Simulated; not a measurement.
One change: `CCNCO` becomes `CCNCS`.

PBE0-D4/def2-TZVP geometries, multiplicity 1. Each molecule was computed in one conformer, which needn't be the lowest.

```tsv
property	`CCNCO`
HOMO energy (ωB97M-V/def2-TZVPP) / eV	-9.10
size of the dipole moment (B3LYP/def2-TZVPP) / D	1.91
LUMO energy (PBE0/def2-TZVPP) / eV	1.13
HOMO energy (PBE0/def2-TZVPP) / eV	-6.73
HOMO–LUMO gap (B3LYP/def2-TZVPP) / eV	7.30
HOMO–LUMO gap (ωB97M-V/def2-TZVPP) / eV	11.64
```

Task: Give the same properties after the change, and the shifts. (Estimate.)

Result: Computed: 
```csv
property,`CCNCS`,shift
HOMO energy (ωB97M-V/def2-TZVPP) / eV,-8.90,0.20
size of the dipole moment (B3LYP/def2-TZVPP) / D,1.84,-0.07
LUMO energy (PBE0/def2-TZVPP) / eV,0.58,-0.55
HOMO energy (PBE0/def2-TZVPP) / eV,-6.59,0.14
HOMO–LUMO gap (B3LYP/def2-TZVPP) / eV,6.65,-0.65
HOMO–LUMO gap (ωB97M-V/def2-TZVPP) / eV,11.17,-0.47
```

With PBE0 the HOMO rises by 0.14 eV and the LUMO falls by 0.55 eV, so the gap narrows by about 0.69 eV. PBE moves the HOMO by 0.10 eV and ωB97M-V by 0.20 eV. Dipoles are sizes alone; their direction can turn.

Positive LUMOs are unbound, so they and the gaps depend on the basis.

B3LYP here is the variant with VWN-RPA as its local correlation; programs differ in this.

Wall times of runs on species here (14 atoms): PBE0-D4/def2-TZVPP single point (2 runs), 2.8 to 4 s each; B97M-V/def2-TZVPP single point, 9.5 s; PBE0-D4/def2-TZVP relaxation (2 runs), 22 to 35 s each; PBE0-D4/def2-TZVP vibrational analysis, 2.6 min. They ran on 4 threads of Arm Neoverse V1 or Arm Neoverse V2. The hosts were shared, so the times are rough. The program was a development build.
